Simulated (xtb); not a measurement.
xtb input:

```bash
xtb mol.xyz --gfn 1 --sp --chrg 1 --uhf 0
```
mol.xyz:
```
5

N     -0.00000000     0.00000000     0.00000000
H      0.01428541     0.96188359    -0.35397200
H      0.83339821    -0.49769460    -0.32934452
H     -0.84032710    -0.47735428    -0.34161902
H     -0.00735652     0.01316529     1.02493554
```

Which total energy does the run end on?

-4.90715 Eh (GFN1-xTB).
